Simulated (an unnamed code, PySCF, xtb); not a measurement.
Bonds broken one at a time in the series acetyl-X. Gas-phase values, no solvent. One relaxed conformer stands for each flexible species; it need not be the lowest. Strings in code marks are SMILES.

Quantity: homolytic bond dissociation enthalpy at 298 K (no spin–orbit term), in eV. Enthalpy corrections at 298 K come from GFN2-xTB frequencies (xtb).

Level 1: PBE-D3(BJ)/def2-TZVP (PySCF)
Level 2: frozen-core MP2/cc-pVTZ // PBE-D3(BJ)/def2-TZVP (unnamed code)
Level 3: HF/cc-pVTZ // PBE-D3(BJ)/def2-TZVP (unnamed code)

```json
[
 {"species": "C–C bond of `CC=O`, giving `[CH3]` and `[CH]=O`", "level 1": "3.68", "level 2": "3.74", "level 3": "2.60"},
 {"species": "C–C bond of `CC(=O)O` (O–C–O–H torsion 0°), giving `O=[C]O` (O–C–O–H torsion 0°) and `[CH3]`", "level 1": "4.05", "level 2": "4.24", "level 3": "3.02"},
 {"species": "C–O bond of `CC(=O)O` (O–C–O–H torsion 0°), giving `C[C]=O` and `[OH]`", "level 1": "4.87", "level 2": "5.02", "level 3": "3.27"}
]
```
